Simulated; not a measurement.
Input file:

```yaml
crystal:
  periodic: [false, false, false]
  atoms:
    - {symbol: Ge, position_ang: [-0.015433, -0.009008, 0.057789]}
    - {symbol: N, position_ang: [-0.016266, -0.025151, -1.581534]}
    - {symbol: H, position_ang: [0.031698, 0.034159, 1.523745]}
basis:
  gaussian: {orbitals: cc-pVDZ, fitting: {mean_field: def2-universal-jkfit}}
correlation: {method: sc_nevpt2, electrons: all, active_space: {window: {electrons: 2, orbitals: 2}, states: [{multiplicity: 1, weights: [1, 1, 1, 1, 1, 1, 1, 1, 1, 1, 1, 1, 1, 1, 1, 1, 1, 1, 1, 1, 1, 1, 1, 1, 1, 1, 1, 1, 1, 1]}]}}
```

```sh
$ dft run in.yaml --threads 1 --pin off --events-out ev --progress --plain --max-ram 2393MiB
```

Question: How does this run end?

Answer: Stopped by an error. The input was made wrong on purpose (impossible set of states or weights), so the run isn't a sound calculation of what was asked.
```
361 factors; integrals over basis functions are off by at most 3.1e-1 eV
mean field evaluation 1: about -57958.7697 eV, gradient 4.9e1 eV
mean field evaluation 2: about -57944.3558 eV, gradient 8.6e1 eV
mean field evaluation 4: about -57965.6206 eV, gradient 1.2e0 eV
mean field evaluation 8: about -57965.6389 eV, gradient 1.3e-6 eV
mean field -57965.63891729 eV, -2130.1979396891 hartree, gradient 1.3e-6 eV, S^2 0.000000; 0 other end points of the search recorded, 0 dependent functions left out; unrestricted orbitals would lower it
reference -57965.63891729 eV, -2130.1979396891 hartree; 20, 20 occupied and 26, 26 virtual orbitals, 361 factors
Error: 30 states are sought, and the space of determinants holds 3 states of this symmetry and spin
```

Run time: the calculation behind this (3 atoms in its input) lasted 0.24 s of wall time on one thread of Arm Neoverse V1. The host was shared, so the time is rough. The program was a development build.
